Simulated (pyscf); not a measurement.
H₃C–SiH₂–Cl (SMILES C[SiH2]Cl) → H₂C=SiH–Cl (SMILES C=[SiH]Cl) + H₂ (SMILES [H][H]), an elimination (singlet surface; C–H, H–Si broken, H–H formed). Single points on ωB97X-D3(BJ)/def2-SVP structures (PySCF, gas phase). Energies in eV from the reactant's lowest minimum found.

AM1 to PM7: differences of heats of formation from MOPAC, which are fitted to 298 K values and so differ in kind from electronic energies by zero-point and thermal terms. 

**Question.** In single points AM1 puts the saddle at 3.72 eV and the reaction energy at +1.33 eV. Should these be trusted to within a few kcal/mol? Compare with ωB97M-D3(BJ)/def2-TZVP.

**Answer.** ωB97M-D3(BJ)/def2-TZVP gives ΔE‡ = 3.94 eV and ΔE = +2.70 eV. AM1 lies 0.22 eV under it in the barrier and 1.37 eV under it in the reaction energy. Zero-point and thermal terms can make up much of the gap in the barrier, so that gap alone doesn't settle the matter. They are far too small to explain the one in the reaction energy, which AM1 does not give to within a few kcal/mol of this level. ωB97M-D3(BJ)/def2-TZVP has limits of its own. At the saddle there is also a short H–Si contact that neither side keeps. The same reactants have a lower exit, to H₃C–Si:–Cl [singlet] + H₂ (barrier +3.07 eV at ωB97M-D3(BJ)/def2-TZVP, against +3.94 eV here). H₂C=SiH–Cl lies 0.59 eV over its isomer H₃C–Si:–Cl [singlet] (electronic energy, ωB97M-D3(BJ)/def2-TZVP). This is the saddle that the search found; another between the same sides may lie lower.
